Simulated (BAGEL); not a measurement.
**A workflow on singlet C2H3F**

Wanted: the energy (singlet C2H3F, HF/def2-SVPD), then the energy (triplet C2H3F, CASSCF(4,4)/def2-SVPD) of C2H3F. 

Program for the calculation: BAGEL 1.2.2.

3 further runs of the same task are left out: 3 set aside as unsound or not needed.

## 1. The structure to begin with

The species is C2H3F (6 atoms), meant as a singlet with charge 0. SMILES of the parent species: `C[C]F`. The shape is that of a GFN2-xTB optimisation. That shape belongs to the parent species and isn't relaxed for this state.

Bond lengths: C1–C2 1.456 Å, C2–F3 1.336 Å, C1–H4 1.088 Å, C1–H5 1.099 Å, C1–H6 1.099 Å. Angles: C1–C2–F3 124.9°, C2–C1–H4 109.2°, C2–C1–H5 111.5°, C2–C1–H6 111.4°, H4–C1–H5 108.2°, H4–C1–H6 108.3°, H5–C1–H6 108.3°.

## 2. A single-point energy at HF/def2-SVPD (density fitting with svp-jkfit) (run 1)

calc.json

```json
{ "bagel" : [

{
  "title" : "molecule",
  "basis" : "def2-svpd.json",
  "df_basis" : "svp-jkfit",
  "angstrom" : true,
  "geometry" : [
    { "atom" : "C", "xyz" : [   -0.329570,    0.235100,   -0.209810 ] },
    { "atom" : "C", "xyz" : [    0.279200,   -0.894820,    0.477170 ] },
    { "atom" : "F", "xyz" : [    1.542650,   -0.935780,    0.909790 ] },
    { "atom" : "H", "xyz" : [   -1.370740,    0.003860,   -0.424550 ] },
    { "atom" : "H", "xyz" : [    0.177520,    0.448790,   -1.161080 ] },
    { "atom" : "H", "xyz" : [   -0.299060,    1.142850,    0.408490 ] }
  ]
},
{ "title" : "hf" },
{ "title" : "print", "file" : "orbitals.molden", "orbitals" : true }

]}
```

The basis set def2-SVPD is read from a file made from the Basis Set Exchange's data (not shown).

Launch:

```console
$ BAGEL_NUM_THREADS=1 BAGEL calc.json > calc.out
```

Standard output:

```text
* using 1 threads per process

  ===============================================================
  ===============================================================

  *** Geometry ***

  { "atom" : "C", "xyz" : [     -0.622797,      0.444275,     -0.396483 ] },
  { "atom" : "C", "xyz" : [      0.527612,     -1.690965,      0.901721 ] },
  { "atom" : "F", "xyz" : [      2.915186,     -1.768368,      1.719254 ] },
  { "atom" : "H", "xyz" : [     -2.590323,      0.007294,     -0.802283 ] },
  { "atom" : "H", "xyz" : [      0.335464,      0.848090,     -2.194123 ] },
  { "atom" : "H", "xyz" : [     -0.565141,      2.159674,      0.771934 ] },

  Number of auxiliary basis functions:      281

  Since a DF basis is specified, we compute 2- and 3-index integrals:
    o Being stored without compression. Storage requirement is 0.017 GB

  Number of basis functions:       87
  Number of electrons      :       24

    * METHOD: MOLECULE                             0.07

  *** RHF ***

  === Nuclear Repulsion ===
    64.9162276605

      * DIIS with orbital gradients will be used.

  === RHF iteration (def2-svpd.json) ===
      0       -176.43934842          0.02078015           0.02
      1       -176.57518898          0.01547662           0.02
      2       -176.65476206          0.00264979           0.02
      3       -176.65916713          0.00103080           0.02
      4       -176.65988887          0.00026298           0.02
      5       -176.65997305          0.00007192           0.02
      6       -176.65997873          0.00002434           0.02
      7       -176.65997933          0.00000829           0.02
      8       -176.65997939          0.00000374           0.02
      9       -176.65997940          0.00000081           0.02
     10       -176.65997940          0.00000024           0.02
     11       -176.65997940          0.00000008           0.02
     12       -176.65997940          0.00000003           0.02
     13       -176.65997940          0.00000001           0.02
     14       -176.65997940          0.00000000           0.02
    * SCF iteration converged.

    * Permanent dipole moment:
           (    0.291229,    -0.961453,     0.513202) a.u.

    * METHOD: HF                                   0.37

    * METHOD: PRINT                                0.01

  ===============================================================
```

It took 0.62 s on 1 thread of Arm Neoverse V2, shared host.

## 3. The triplet: the energy at CASSCF(4,4)/def2-SVPD (density fitting with svp-jkfit, 3 states averaged) (run 2)

input.json

```json
{ "bagel" : [

{
  "title" : "molecule",
  "basis" : "def2-svpd.json",
  "df_basis" : "svp-jkfit",
  "angstrom" : true,
  "geometry" : [
    { "atom" : "C", "xyz" : [   -0.329570,    0.235100,   -0.209810 ] },
    { "atom" : "C", "xyz" : [    0.279200,   -0.894820,    0.477170 ] },
    { "atom" : "F", "xyz" : [    1.542650,   -0.935780,    0.909790 ] },
    { "atom" : "H", "xyz" : [   -1.370740,    0.003860,   -0.424550 ] },
    { "atom" : "H", "xyz" : [    0.177520,    0.448790,   -1.161080 ] },
    { "atom" : "H", "xyz" : [   -0.299060,    1.142850,    0.408490 ] }
  ]
},
{
  "title" : "hf"
},
{
  "title" : "casscf",
  "nstate" : 3,
  "nact" : 4,
  "nclosed" : 10,
  "nspin" : 2,
  "active" : [5, 12, 13, 38],
  "maxiter" : 200,
  "natocc" : true
},
{
  "title" : "print",
  "file" : "orbitals.molden",
  "orbitals" : true
}

]}
```

The basis set def2-SVPD is read from a file made from the Basis Set Exchange's data (not shown).

Launch:

```console
$ BAGEL_NUM_THREADS=1 BAGEL input.json > input.out
```

Standard output:

```text
* using 1 threads per process

  ===============================================================
  ===============================================================

  *** Geometry ***

  { "atom" : "C", "xyz" : [     -0.622797,      0.444275,     -0.396483 ] },
  { "atom" : "C", "xyz" : [      0.527612,     -1.690965,      0.901721 ] },
  { "atom" : "F", "xyz" : [      2.915186,     -1.768368,      1.719254 ] },
  { "atom" : "H", "xyz" : [     -2.590323,      0.007294,     -0.802283 ] },
  { "atom" : "H", "xyz" : [      0.335464,      0.848090,     -2.194123 ] },
  { "atom" : "H", "xyz" : [     -0.565141,      2.159674,      0.771934 ] },

  Number of auxiliary basis functions:      281

  Since a DF basis is specified, we compute 2- and 3-index integrals:
    o Being stored without compression. Storage requirement is 0.017 GB

  Number of basis functions:       87
  Number of electrons      :       24

    * METHOD: MOLECULE                             0.07

  *** RHF ***

  === Nuclear Repulsion ===
    64.9162276605

      * DIIS with orbital gradients will be used.

  === RHF iteration (def2-svpd.json) ===
      0       -176.43934842          0.02078015           0.02
      1       -176.57518898          0.01547662           0.02
      2       -176.65476206          0.00264979           0.02
      3       -176.65916713          0.00103080           0.02
      4       -176.65988887          0.00026298           0.02
      5       -176.65997305          0.00007192           0.02
      6       -176.65997873          0.00002434           0.02
      7       -176.65997933          0.00000829           0.02
      8       -176.65997939          0.00000374           0.02
      9       -176.65997940          0.00000081           0.02
     10       -176.65997940          0.00000024           0.02
     11       -176.65997940          0.00000008           0.02
     12       -176.65997940          0.00000003           0.02
     13       -176.65997940          0.00000001           0.02
     14       -176.65997940          0.00000000           0.02
    * SCF iteration converged.

    * Permanent dipole moment:
           (    0.291229,    -0.961453,     0.513202) a.u.

    * METHOD: HF                                   0.37

  ---------------------------
      CASSCF calculation
  ---------------------------

    ==== Active orbitals : =====
         Orbital 5
         Orbital 12
         Orbital 13
         Orbital 38
    ============================

    * nstate   :      3
    * nclosed  :     10
    * nact     :      4
    * nvirt    :     73
  === CASSCF iteration (def2-svpd.json) ===

    * Using the second-order algorithm

      0  0      -176.61977064     9.54e-03      0.01
      0  1      -176.00278441     0.00e+00      0.01
      0  2      -175.88504174     0.00e+00      0.01

      1  0      -176.65664249     5.33e-03      0.21
      1  1      -176.06080604     0.00e+00      0.21
      1  2      -175.98789598     0.00e+00      0.21

      2  0      -176.66903059     5.64e-03      0.20
      2  1      -176.29175261     0.00e+00      0.20
      2  2      -176.24764374     0.00e+00      0.20

      3  0      -176.66614930     4.68e-03      0.20
      3  1      -176.41013056     0.00e+00      0.20
      3  2      -176.32600389     0.00e+00      0.20

      4  0      -176.66748923     4.73e-03      0.17
      4  1      -176.43229521     0.00e+00      0.17
      4  2      -176.33661503     0.00e+00      0.17

      5  0      -176.66701623     2.49e-03      0.18
      5  1      -176.44379681     0.00e+00      0.18
      5  2      -176.35104779     0.00e+00      0.18

      6  0      -176.66549288     5.04e-04      0.18
      6  1      -176.44887697     0.00e+00      0.18
      6  2      -176.35959960     0.00e+00      0.18

      7  0      -176.66523385     1.12e-04      0.17
      7  1      -176.44923449     0.00e+00      0.17
      7  2      -176.36084689     0.00e+00      0.17

      8  0      -176.66517127     2.52e-05      0.17
      8  1      -176.44928604     0.00e+00      0.17
      8  2      -176.36088926     0.00e+00      0.17

      9  0      -176.66515528     5.74e-06      0.17
      9  1      -176.44930503     0.00e+00      0.17
      9  2      -176.36088689     0.00e+00      0.17

     10  0      -176.66515237     1.36e-06      0.17
     10  1      -176.44930964     0.00e+00      0.17
     10  2      -176.36088520     0.00e+00      0.17

     11  0      -176.66515180     3.26e-07      0.17
     11  1      -176.44931071     0.00e+00      0.17
     11  2      -176.36088470     0.00e+00      0.17

     12  0      -176.66515168     7.79e-08      0.16
     12  1      -176.44931096     0.00e+00      0.16
     12  2      -176.36088457     0.00e+00      0.16

     13  0      -176.66515165     1.86e-08      0.15
     13  1      -176.44931102     0.00e+00      0.15
     13  2      -176.36088454     0.00e+00      0.15

     14  0      -176.66515164     4.46e-09      0.13
     14  1      -176.44931104     0.00e+00      0.13
     14  2      -176.36088454     0.00e+00      0.13

    * Second-order optimization converged. *

     guess   0:   closed 1...                 open .11.
     guess   1:   closed 1...                 open .1.1
     guess   2:   closed 1...                 open ..11

  === FCI iteration ===

      0  0      -176.65465756     1.89e-02      0.00
      0  1      -176.44397342     1.65e-02      0.00
      0  2      -176.33733937     2.66e-02      0.00

      1  0      -176.66513422     8.03e-04      0.00
      1  1      -176.44928111     9.68e-04      0.00
      1  2      -176.36010214     6.31e-03      0.00

      2  0      -176.66515128     1.39e-04      0.00
      2  1      -176.44931092     6.65e-05      0.00
      2  2      -176.36088353     1.97e-04      0.00

      3  0      -176.66515164     3.59e-06      0.00
      3  1      -176.44931104     5.78e-07      0.00
      3  2      -176.36088453     8.14e-06      0.00

      4  0 *    -176.66515164     5.03e-14      0.00
      4  1 *    -176.44931104     3.55e-14      0.00
      4  2 *    -176.36088454     6.66e-14      0.00

     * ci vector, state   0, <S^2> = 2.0000
       2aa.    -0.9874675419
       a2a.    -0.1331738582
       2.aa     0.0717417383

     * ci vector, state   1, <S^2> = 2.0000
       2a.a     0.9964926081
       a.2a     0.0558751434
       .a2a     0.0526418612

     * ci vector, state   2, <S^2> = 2.0000
       2.aa    -0.9686836723
       baaa     0.1473693314
       a2a.     0.1070102337
       .2aa     0.1031885606
       aaba    -0.0913839183
       2aa.    -0.0821439819

    * METHOD: CASSCF                               2.49

    * METHOD: PRINT                                0.01

  ===============================================================
```

Run time: 3.3 s. Hardware: 1 thread of Arm Neoverse V2, shared host.

The roots found:

| excited state | energy (eV) |
| --- | --- |
| 1 | 5.873 |
| 2 | 8.280 |

## 4. What came out

| quantity | value |
| --- | --- |
| run 1, HF/def2-SVPD: total energy | -176.65998 Eh |
| run 1, HF/def2-SVPD: dipole moment | 2.87 D |
| run 1, HF/def2-SVPD: HOMO energy | -9.72 eV |
| run 1, HF/def2-SVPD: LUMO energy | 2.27 eV |
| run 1, HF/def2-SVPD: HOMO–LUMO gap | 11.99 eV |
| triplet: energy of the lowest of 3 roots | -176.66515 Eh |
| triplet: lowest excitation energy within this active space | 5.87 eV |

What this shows: The orbitals (triplet) are averaged over several states, so each root lies above its own optimum (it can stand above Hartree-Fock), and forces and dipoles share that bias.
